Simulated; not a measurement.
# C3H5NS: ladder of methods at one geometry from a Python script

Aim: a ladder of methods at one geometry, for C3H5NS, run from a script. SMILES: C=C=NCS.

Program: an electronic-structure code through its Python package. The levels of theory stand in the script. These are calculated values, not measurements.

**1. Starting point**

Bond lengths: C1–C2 1.251 Å, C2–N3 1.152 Å, N3–C4 1.458 Å, C4–S5 1.755 Å, C1–H6 1.093 Å, C1–H7 1.124 Å, C4–H8 1.133 Å, C4–H9 1.128 Å, S5–H10 1.333 Å. Angles: C1–C2–N3 177.6°, C2–C1–H6 123.7°, C2–C1–H7 121.0°, H6–C1–H7 115.1°, C2–N3–C4 117.0°, N3–C4–S5 120.7°, N3–C4–H8 107.8°, N3–C4–H9 109.8°, S5–C4–H8 107.5°, S5–C4–H9 107.4°, H8–C4–H9 102.0°, C4–S5–H10 95.0°.

c3h5ns.xyz, read by the script:

```xyz
10

C    -0.38720    0.36870   -2.04380
C    -0.09950   -0.28800   -1.01870
N     0.19010   -0.92470   -0.10280
C    -0.11090   -0.36940    1.21080
S     0.95930    0.80650    1.95480
H    -0.97100   -0.03250   -2.87650
H    -0.13590    1.46110   -2.12030
H    -1.14370    0.09420    1.16180
H    -0.26350   -1.20450    1.95340
H     2.04550    0.03740    1.88410
```

**2. Script**

Contents of methods_c3h5ns.py:

```python
from pathlib import Path

import dft
import numpy as np

mol = dft.Crystal.molecule_from_extxyz('c3h5ns.xyz')

model = mol.calculation().basis(gaussian='def2-SVP')

print('functional    E (Ha)        dipole (D)   HOMO (eV)  LUMO (eV)')
for name in ['r2scan', 'lda', 'pbe', 'hse06', 'r2scan0']:
    report = model.functional(name).forces().orbitals().run(threads=1, backend='cpu', runs_dir='runs').report
    lines = Path(report['orbitals_path']).read_text().splitlines()
    field_of = lambda key: [line.split('=')[1].strip() for line in lines if line.startswith(key)]
    orbitals = [(27.211386 * float(e), s, float(n)) for e, s, n in zip(field_of('Ene='), field_of('Spin='), field_of('Occup='))]
    homo = max(e for e, _, n in orbitals if n > 0.5)
    lumo = min(e for e, _, n in orbitals if n < 0.5)
    dipole = 4.803205 * np.linalg.norm(report['charge_distribution']['dipole_moment_e_ang'])
    print(f'{name:10s} {report["free_energy_ev"] / 27.211386246:14.6f} {dipole:9.3f} {homo:11.3f} {lumo:10.3f}')
```

**3. Running it**

The run is started by

```console
> python methods_c3h5ns.py
```

What it wrote:

```text
functional    E (Ha)        dipole (D)   HOMO (eV)  LUMO (eV)
r2scan        -569.785672     0.603      -5.465     -1.572
lda           -567.010001     0.575      -5.319     -1.845
pbe           -569.526621     0.579      -5.184     -1.695
hse06         -569.556438     0.625      -6.024     -1.085
r2scan0       -569.759421     0.637      -6.607     -0.625
```

Wall time 23 s (1 thread of Arm Neoverse V1, shared host); peak memory 0.28 GiB.

**4. Run by run**

One row for each of the 5 runs:

```csv
run,functional,energy (eV),SCF cycles,CPU time (s)
1,r2scan,-15504.6580,19,6
2,lda,-15429.1281,20,1.9
3,pbe,-15497.6089,20,3.1
4,hse06,-15498.4202,18,4.4
5,r2scan0,-15503.9437,19,7.2
```

Totals hang on method, basis and potentials, so only like runs compare.

The fields below are those of run 1.

**5. Pictures from the orbitals**

The fields below are evaluated on a grid from the run's orbitals.

Frontier orbitals at r2SCAN/def2-SVP, with the share of their density that lies nearest to each atom:

```csv
orbital,energy (eV),lies on
HOMO-1,-6.17,"S5 76 %; H9, H10 about 8 % each"
HOMO,-5.46,C1 39 %; N3 30 %; C2 12 %
LUMO,-1.57,C2 38 %; N3 20 %; S5 9 %
```

ELF in a plane through or near 4 of the atoms.

Values, 10 rows by 14 columns:
```
0.00 0.00 0.00 0.00 0.00 0.00 0.00 0.00 0.00 0.00 0.00 0.00 0.00 0.00
0.00 0.00 0.00 0.00 0.01 0.00 0.00 0.00 0.00 0.00 0.00 0.00 0.00 0.00
0.00 0.00 0.00 0.08 0.80 0.23 0.01 0.01 0.00 0.00 0.00 0.00 0.00 0.00
0.00 0.00 0.00 0.54 1.00 0.86 0.18 0.19 0.24 0.08 0.52 0.78 0.04 0.00
0.00 0.00 0.00 0.02 0.68 0.35 0.58 0.63 0.59 0.67 0.98 0.99 0.57 0.00
0.00 0.00 0.12 0.50 0.46 0.82 0.48 0.65 0.61 0.27 0.69 0.80 0.17 0.00
0.00 0.00 0.18 0.64 0.57 0.65 0.23 0.09 0.18 0.75 0.83 0.08 0.00 0.00
0.00 0.00 0.03 0.27 0.70 0.73 0.63 0.00 0.03 0.51 0.62 0.05 0.00 0.00
0.00 0.00 0.00 0.03 0.15 0.41 0.29 0.00 0.00 0.03 0.03 0.00 0.00 0.00
0.00 0.00 0.00 0.00 0.00 0.00 0.00 0.00 0.00 0.00 0.00 0.00 0.00 0.00
```
The map spans 11.2 Å across and 7.9 Å up, centred on the molecule. Atoms in the plane (x, y in Å): C1 (2.1, -0.2), C4 (-1.2, 0.5), H6 (3.0, 0.4), H9 (-2.0, 1.2).

log10 of the density (e/Å³) in the same plane.

Ten even steps from ' ' (-4.0) to '@' (1.0):
```
                                                        
                                                        
              ............                              
            ..::--------::::..........                  
          ..::--========------::::::::::......          
          ::--++******++++========----------::....      
        ..::==++########****++++++++====++====--::      
        ..::==**##%%%%%%########************++==--..    
        ::--==++##%%@@@@%%%%##%%%%######%%##**==--..    
      ..::==++****##%%%%%%##%%%%%%%%%%%%%%##**==--::    
      ::--==++**####%%%%######%%%%%%@@@@%%##**==--..    
      ::--++**##########******######%%%%##**++--::..    
    ..--==++**##%%%%####**++++++****######**==--::      
      ::--++**##%%%%##**++========++******++--::..      
      ::--==++**####****++==------==++++++==--..        
      ..::--==++++++++++==--::..::--------::..          
        ..::--====++====--::..  ..::::::::::..          
          ..::----------::..        ....                
              ..........                                
                                                        
```
The map spans 11.2 Å across and 7.9 Å up, centred on the molecule. Atoms in the plane (x, y in Å): C1 (2.1, -0.2), C4 (-1.2, 0.5), H6 (3.0, 0.4), H9 (-2.0, 1.2).

On the surface of density 0.002 e/bohr³ the electrostatic potential runs from -1.04 V near N3 to 1.08 V near H10.

**6. Summary of results**

```
                                         quantity    value
                                    runs compared        5
HOMO-LUMO gap of the mean field (r2SCAN/def2-SVP)  3.89 eV
```

In words: All 5 runs converged, in 18 to 20 cycles. Reading the output:
- The geometry is a force-field or estimated start, not a minimum of this method, and the basis set is short of its limit. A lower total doesn't mark the better method: functionals have no common bound, and MP2 and coupled cluster aren't variational.
- Levels such as HOMO and LUMO are orbital energies: with these approximate functionals they aren't the ionisation energy and electron affinity, and their gap isn't the fundamental gap.
- hse06 follows the composition of plane-wave codes, whose totals differ by tens of mHa, up to about 0.1 Ha, from the form usual in Gaussian-basis programs (wpbeh).
